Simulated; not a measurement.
Input (LC-wPBE/def2-TZVPD):

Input:
```yaml
crystal:
  periodic: [false, false, false]
  atoms:
    - {symbol: Na, position_ang: [-0.00000000, -0.00000000, -2.00393830]}
    - {symbol: Na, position_ang: [0.00000000, 0.00000000, 2.00393830]}
basis:
  gaussian:
    orbitals: def2-TZVPD
hamiltonian:
  xc: {name: LC-wPBE}
total_charge: 1
magnetization: {spin_polarized: true, initial_magnetization: 1}
output: {forces: true}
```

End of the output:

```
Functional definition: LC-wPBE
integrals: 0.02 GiB planned
636 factors; their error is unknown
integrals: 0.05 GiB planned
318 factors; integrals over basis functions are off by at most 4.1e-5 eV
mean field: 0.22 GiB planned
mean field evaluation 1: about -8823.3673 eV, gradient 3.1e0 eV
mean field evaluation 2: about -8823.5467 eV, gradient 1.6e0 eV
mean field evaluation 4: about -8823.6162 eV, gradient 1.4e-1 eV
mean field evaluation 8: about -8823.6015 eV, gradient 4.6e-3 eV
mean field -8823.60145495 eV, -324.2613726174 hartree, gradient 4.7e-5 eV, S^2 0.750013; 0 other end points of the search recorded, 0 dependent functions left out
the calculation of the forces begins
reference -8823.60145496 eV, -324.2613726178 hartree; 11, 10 occupied and 59, 60 virtual orbitals, 636 factors
Total energy: -8823.60145496 eV, -324.2613726178 hartree
Atom 0 at    -0.000000    -0.000000    -2.003938 Å, force     0.000000     0.000000     0.180543 eV/Å
Atom 1 at     0.000000     0.000000     2.003938 Å, force    -0.000000    -0.000000    -0.180543 eV/Å
Dipole moment:    -0.000000     0.000000     0.000000 e Å
```
